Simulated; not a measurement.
This geometry of C₄H₁₀N₂ (16 atoms, charge 0, multiplicity 1) is a first-order saddle point.

Level of theory: RKS B3LYP/def2-SVP.

```xyz
16
Properties=species:S:1:pos:R:3
C -1.869 -0.541 -0.247
C -0.547 -0.820 -0.289
N 0.072 -1.437 -1.357
C 0.395 -0.413 0.822
C 1.232 0.845 0.478
N 0.486 2.074 0.269
H -2.304 -0.062 0.631
H -2.543 -0.810 -1.065
H -0.443 -1.675 -2.192
H 1.063 -1.621 -1.350
H 1.079 -1.252 1.050
H -0.187 -0.221 1.736
H 1.829 0.643 -0.429
H 1.962 1.011 1.289
H -0.245 1.920 -0.428
H -0.005 2.335 1.126
```

Which two structures does it join? (They come from a converged band through this point; their orientation in space is the band's.)

No bond is made or broken. The height of N3 over the plane of its neighbours goes from 0.25 to -0.27 Å.

Initial state:

```xyz
16
Properties=species:S:1:pos:R:3
C -1.861 -0.538 -0.263
C -0.546 -0.847 -0.271
N 0.065 -1.576 -1.286
C 0.388 -0.421 0.837
C 1.231 0.828 0.474
N 0.493 2.061 0.259
H -2.309 -0.043 0.599
H -2.524 -0.818 -1.088
H -0.449 -1.658 -2.157
H 1.055 -1.409 -1.433
H 1.066 -1.259 1.083
H -0.197 -0.203 1.744
H 1.824 0.616 -0.436
H 1.970 0.997 1.275
H -0.259 1.901 -0.415
H 0.029 2.346 1.123
```

Final state:

```xyz
16
Properties=species:S:1:pos:R:3
C -1.861 -0.572 -0.251
C -0.531 -0.790 -0.311
N 0.118 -1.274 -1.446
C 0.404 -0.396 0.809
C 1.244 0.867 0.490
N 0.497 2.098 0.295
H -2.310 -0.119 0.634
H -2.527 -0.838 -1.076
H -0.483 -1.680 -2.157
H 0.941 -1.843 -1.273
H 1.093 -1.236 1.026
H -0.181 -0.225 1.727
H 1.840 0.676 -0.418
H 1.967 1.020 1.310
H -0.191 1.972 -0.449
H -0.042 2.320 1.134
```

How far does it lie above each of them?

0.021 eV above the first and 0.037 eV above the second. This is the barrier of this one path; another mechanism may lie lower.

Run time: 3.8 min on 2 threads of Intel(R) Xeon(R) Platinum 8488C (Sapphire Rapids), with other jobs on the host, peak memory 0.38 GiB.
